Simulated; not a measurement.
The input, for the program:

```yaml
crystal:
  periodic: [false, false, false]
  atoms:
    - {symbol: Ge, position_ang: [0.001714, -0.026385, 0.352447]}
    - {symbol: C, position_ang: [0.000881, 0.010799, -1.647701]}
    - {symbol: H, position_ang: [0.048845, 1.611875, 0.430684]}
    - {symbol: H, position_ang: [-0.053932, -0.986179, -2.108573]}
    - {symbol: H, position_ang: [0.779844, 0.580071, -2.062598]}
    - {symbol: H, position_ang: [-0.908767, 0.567052, -2.025413]}
basis:
  gaussian: {orbitals: STO-3G}
magnetization: {spin_polarized: false}
correlation: {method: bccd, electrons: outside_noble_gas}
output: {forces: true}
```

```sh
$ dft run in.yaml --threads 1 --pin off --events-out ev --progress --plain --max-ram 2176MiB
```

Output:

```
295 factors; integrals over basis functions are off by at most 3.3e-5 eV
mean field evaluation 1: about -56909.8770 eV, gradient 7.6e0 eV
mean field evaluation 2: about -56909.9148 eV, gradient 7.6e0 eV
mean field evaluation 4: about -56910.2298 eV, gradient 3.5e-1 eV
mean field evaluation 8: about -56910.2303 eV, gradient 5.2e-7 eV
mean field -56910.23032684 eV, -2091.4123893716 hartree, gradient 6.9e-6 eV, S^2 0.000000; 0 other end points of the search recorded, 0 dependent functions left out; unrestricted orbitals would lower it
mean field evaluation 16: about -56910.2335 eV, gradient 1.8e-1 eV
15 core orbitals not correlated, not the lowest: weight in the atoms' cores, before any rotation towards them, 0.954 or more for the frozen orbitals, at most 0.050 for the correlated occupied ones
reference -56910.23032684 eV, -2091.4123893716 hartree; 6, 6 occupied and 6, 6 virtual orbitals, 295 factors
second order -2.30251037 eV of doubles, -0.00000000 eV of singles
cycle   1  -2.88215315 eV  change   -5.8e-1 eV  update   6.7e-2
cycle   2  -3.21090244 eV  change   -3.3e-1 eV  update   2.9e-2
cycle   3  -3.22174654 eV  change   -1.1e-2 eV  update   5.6e-3
cycle   4  -3.22139685 eV  change    3.5e-4 eV  update   1.9e-3
cycle   5  -3.22093075 eV  change    4.7e-4 eV  update   5.6e-4
cycle   6  -3.22068866 eV  change    2.4e-4 eV  update   1.8e-4
cycle   7  -3.22074101 eV  change   -5.2e-5 eV  update   4.7e-5
cycle   8  -3.22073770 eV  change    3.3e-6 eV  update   1.1e-5
cycle   9  -3.22073156 eV  change    6.1e-6 eV  update   3.2e-6
the calculation of the forces begins
Total energy: -56913.45105839 eV, -2091.5307490733 hartree
Atom 0 at     0.001714    -0.026385     0.352447 Å, force     0.072007     1.905987    -0.836947 eV/Å
Atom 1 at     0.000881     0.010799    -1.647701 Å, force    -3.053397    -0.381336     1.528384 eV/Å
Atom 2 at     0.048845     1.611875     0.430684 Å, force    -0.036991    -1.830606    -0.069156 eV/Å
Atom 3 at    -0.053932    -0.986179    -2.108573 Å, force     0.315175    -0.248617    -0.201103 eV/Å
Atom 4 at     0.779844     0.580071    -2.062598 Å, force     2.442180     1.028294    -0.935732 eV/Å
Atom 5 at    -0.908767     0.567052    -2.025413 Å, force     0.261026    -0.473721     0.514554 eV/Å
Dipole moment:     0.000769     0.019463    -0.012966 e Å
```

Forces (eV/Å):
```
Ge   0.072  1.906 -0.837
C   -3.053 -0.381  1.528
H   -0.037 -1.831 -0.069
H    0.315 -0.249 -0.201
H    2.442  1.028 -0.936
H    0.261 -0.474  0.515
```

Ran on 1 thread of Arm Neoverse V1, shared host: 0.39 s wall, 0.07 GiB peak host memory.
